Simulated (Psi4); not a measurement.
**wB97X-V/cc-pVTZ run of [BH2F2]− (SMILES F[BH2-]F)**

What is the vertical ionisation energy of [BH2F2]− at wB97X-V/cc-pVTZ? 

The results are computed with Psi4 1.11.

## Step 1: The molecule

The species is [BH2F2]− (5 atoms), meant as a singlet with charge -1. SMILES: `F[BH2-]F`. The coordinates come from a GFN2-xTB relaxation.

Bond lengths: F1–B2 1.425 Å, B2–F3 1.425 Å, B2–H4 1.225 Å, B2–H5 1.225 Å. Angles: F1–B2–F3 107.4°, F1–B2–H4 109.0°, F1–B2–H5 109.1°, F3–B2–H4 109.0°, F3–B2–H5 109.1°, H4–B2–H5 113.0°.

## Step 2: The energy at wB97X-V/cc-pVTZ

input.dat

```
memory 1600 mb

molecule {
  -1 1
  F     -2.22415096     1.18013396     0.72410526
  B      0.06336252     0.02696639    -0.10599474
  F      0.77021457    -1.79019425     1.75115251
  H     -0.32493841    -1.05841671    -2.11450905
  H      1.71551227     1.64151060    -0.25475398
  units au
  symmetry c1
}

set {
  basis                cc-pVTZ
  puream               true
  e_convergence        1e-09
  d_convergence        1e-08
  scf_type             pk
  dft_radial_points    99
  dft_spherical_points 590
}

energy("wb97x-v")
```

Run with:

```sh
$ psi4 -n 1 input.dat output.dat
```

output.dat:

```text
[...]
  Running in c1 symmetry.
[...]
  Nuclear repulsion =   65.473347093545797
[...]
  Multiplicity = 1
[...]
  Nalpha       = 13
  Nbeta        = 13
[...]
    Number of basis functions: 118
[...]
   @RKS iter   1:  -225.77646694022934   -8.27710e-01   4.63219e-03 ADIIS/DIIS
[...]
   @RKS iter  11:  -225.88359377428398   -1.50635e-12   1.93940e-09 DIIS
[...]
    Orbital Energies [Eh]
    ---------------------
    Doubly Occupied:
       1A    -24.471263     2A    -24.471222     3A     -6.627324
       4A     -1.049889     5A     -1.020352     6A     -0.420253
       7A     -0.332984     8A     -0.325147     9A     -0.323186
      10A     -0.256306    11A     -0.236844    12A     -0.218938
      13A     -0.136899
[...]
  @RKS Final Energy:  -225.88359377428398
   => Energetics <=
    Nuclear Repulsion Energy =             65.4733470935457973
    One-Electron Energy =                -450.5830537536680822
    Two-Electron Energy =                 177.5757042981896632
    DFT Exchange-Correlation Energy =     -18.4569947881593741
    Empirical Dispersion Energy =           0.0000000000000000
    VV10 Nonlocal Energy =                  0.1074033758080127
    Total Energy =                       -225.8835937742839803
[...]
 Multipole Moments:
 ------------------------------------------------------------------------------------
     Multipole            Electronic (a.u.)      Nuclear  (a.u.)        Total (a.u.)
 ------------------------------------------------------------------------------------
 L = 1.  Multiply by 2.5417464519 to convert [e a0] to [Debye]
 Dipole X            :         -1.4205330            1.1281114           -0.2924216
 Dipole Y            :         -0.5950452            0.4730045           -0.1220407
 Dipole Z            :          2.4229522           -1.9222466            0.5007057
 Magnitude           :                                                    0.5925458
[...]
```

It took 67 s on 1 thread of Intel Xeon at 2.80GHz (Skylake/Cascade Lake), shared host; peak memory 0.9 GiB.

## Step 3: Doublet neutral BH2F2 at the same level

run.py

```python
import psi4

psi4.set_memory(1600000000)
psi4.set_num_threads(1)
psi4.set_output_file('psi4.out', False)

molecule = psi4.geometry("""
0 2
F     -2.22415096     1.18013396     0.72410526
B      0.06336252     0.02696639    -0.10599474
F      0.77021457    -1.79019425     1.75115251
H     -0.32493841    -1.05841671    -2.11450905
H      1.71551227     1.64151060    -0.25475398
units au
symmetry c1
""")

psi4.set_options({
    'reference': 'uks',
    'puream': True,
    'e_convergence': 1e-09,
    'd_convergence': 1e-08,
    'scf_type': 'pk',
    'dft_radial_points': 99,
    'dft_spherical_points': 590,
    'maxiter': 200,
})

e_tot = psi4.energy('wb97x-v/cc-pVTZ', molecule=molecule)
print(f'total energy {e_tot:.8f} hartree = {e_tot * 27.211386:.5f} eV')
```

Run with:

```sh
$ python run.py
```

psi4.out:

```text
[...]
  Running in c1 symmetry.
[...]
  Nuclear repulsion =   65.473347093545797
[...]
  Multiplicity = 2
[...]
  Nalpha       = 13
  Nbeta        = 12
[...]
    Number of basis functions: 118
[...]
   @UKS iter   1:  -225.67829351286878   -7.29537e-01   3.45264e-03 ADIIS/DIIS
[...]
   @UKS iter  13:  -225.73263776792299   -4.51905e-12   6.43179e-09 DIIS
[...]
   @S^2 Observed:                7.567820786E-01
[...]
    Orbital Energies [Eh]
    ---------------------
    Alpha Occupied:
       1A    -24.769963     2A    -24.769955     3A     -6.945427
       4A     -1.338516     5A     -1.308604     6A     -0.724840
       7A     -0.631214     8A     -0.619473     9A     -0.614489
      10A     -0.549150    11A     -0.521636    12A     -0.515016
      13A     -0.471809
    Alpha Virtual:
      14A      0.148282    15A      0.153297    16A      0.181546
      17A      0.208425    18A      0.229501    19A      0.297494
      20A      0.370764    21A      0.377395    22A      0.459300
      23A      0.503870    24A      0.526860    25A      0.578497
[...]
  @UKS Final Energy:  -225.73263776792299
   => Energetics <=
    Nuclear Repulsion Energy =             65.4733470935457973
    One-Electron Energy =                -443.2905633940812322
    Two-Electron Energy =                 170.2420500997896511
    DFT Exchange-Correlation Energy =     -18.2617344022291874
    Empirical Dispersion Energy =           0.0000000000000000
    VV10 Nonlocal Energy =                  0.1042628350519998
    Total Energy =                       -225.7326377679229950
[...]
 Multipole Moments:
 ------------------------------------------------------------------------------------
     Multipole            Electronic (a.u.)      Nuclear  (a.u.)        Total (a.u.)
 ------------------------------------------------------------------------------------
 L = 1.  Multiply by 2.5417464519 to convert [e a0] to [Debye]
 Dipole X            :         -0.7180208            1.1281114            0.4100906
 Dipole Y            :         -0.3015730            0.4730045            0.1714314
 Dipole Z            :          1.2225375           -1.9222466           -0.6997091
 Magnitude           :                                                    0.8289486
[...]
```

On the terminal:

```text
total energy -225.73263777 hartree = -6142.49794 eV
```

It took 88 s on 1 thread of Intel Xeon at 2.80GHz (Skylake/Cascade Lake), shared host; peak memory 0.9 GiB.

## Step 4: Outcome

Level: wB97X-V/cc-pVTZ.

| quantity | value |
| --- | --- |
| singlet [BH2F2]−: total energy | -225.88359 Eh |
| singlet [BH2F2]−: HOMO energy | -3.73 eV |
| singlet [BH2F2]−: LUMO energy | 10.31 eV |
| singlet [BH2F2]−: HOMO–LUMO gap (to an unbound level, set by the basis) | 14.03 eV |
| doublet neutral BH2F2: total energy | -225.73264 Eh |
| doublet neutral BH2F2: dipole moment | 2.11 D |
| doublet neutral BH2F2: HOMO energy (highest over α and β) | -12.84 eV |
| doublet neutral BH2F2: LUMO energy (lowest over α and β) | -4.51 eV |
| doublet neutral BH2F2: ⟨S²⟩ | 0.757 |
| vertical detachment energy (to the doublet neutral) | 4.108 eV |

The vertical ionisation energy comes to 4.11 eV (95 kcal/mol). The negative HOMO energy of the first species, 3.73 eV, lies 0.38 eV below that difference.
